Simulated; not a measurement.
Input (CCSD(T)/aug-cc-pVDZ):

Input:
```yaml
crystal:
  periodic: [false, false, false]
  atoms:
    - {symbol: C, position_ang: [-0.00000000, -0.00000000, -0.59802389]}
    - {symbol: N, position_ang: [0.00000000, 0.00000000, 0.53145448]}
    - {symbol: H, position_ang: [-0.00000000, -0.00000000, -1.67932452]}
    - {symbol: H, position_ang: [0.00000000, 0.00000000, 1.54728651]}
basis:
  gaussian:
    orbitals: aug-cc-pVDZ
total_charge: 1
magnetization: {spin_polarized: false}
correlation: {method: ccsd_t, electrons: outside_noble_gas}
output: {forces: true}
```

End of the output:

```
638 factors; integrals over basis functions are off by at most 9.7e-4 eV
mean field: 0.11 GiB planned
mean field evaluation 1: about -2531.3897 eV, gradient 4.4e1 eV
mean field evaluation 2: about -2531.3919 eV, gradient 4.4e1 eV
mean field evaluation 4: about -2535.2833 eV, gradient 4.3e0 eV
mean field evaluation 8: about -2535.3300 eV, gradient 2.0e-5 eV
mean field evaluation 16: about -2535.3286 eV, gradient 9.4e-2 eV
mean field -2535.32998752 eV, -93.1716585329 hartree, gradient 2.6e-6 eV, S^2 0.000000; 0 other end points of the search recorded, 0 dependent functions left out
2 core orbitals not correlated
reference -2535.32998752 eV, -93.1716585329 hartree; 5, 5 occupied and 57, 57 virtual orbitals, 638 factors
densities: 0.17 GiB planned
second order -7.74113016 eV of doubles, -0.00000000 eV of singles
coupled cluster: 0.14 GiB planned
cycle   1  -7.76037433 eV  change   -1.9e-2 eV  update   7.3e-2
cycle   2  -8.00826649 eV  change   -2.5e-1 eV  update   2.3e-2
cycle   3  -8.08794497 eV  change   -8.0e-2 eV  update   1.2e-2
cycle   4  -8.08669079 eV  change    1.3e-3 eV  update   3.2e-3
cycle   5  -8.09013910 eV  change   -3.4e-3 eV  update   1.1e-3
cycle   6  -8.09031777 eV  change   -1.8e-4 eV  update   2.0e-4
cycle   7  -8.09037023 eV  change   -5.2e-5 eV  update   3.8e-5
cycle   8  -8.09039334 eV  change   -2.3e-5 eV  update   9.3e-6
cycle   9  -8.09039159 eV  change    1.8e-6 eV  update   2.1e-6
perturbative correction -0.32024709 eV, -0.0117688635 hartree
the calculation of the forces begins
Total energy: -2543.74062620 eV, -93.4807438034 hartree
Atom 0 at    -0.000000    -0.000000    -0.598024 Å, force    -0.000000    -0.000000    -3.110870 eV/Å
Atom 1 at     0.000000     0.000000     0.531454 Å, force    -0.000000     0.000000     3.252588 eV/Å
Atom 2 at    -0.000000    -0.000000    -1.679325 Å, force     0.000000     0.000000    -0.403532 eV/Å
Atom 3 at     0.000000     0.000000     1.547287 Å, force     0.000000    -0.000000     0.261814 eV/Å
Dipole moment:    -0.000000     0.000000    -0.044694 e Å
```
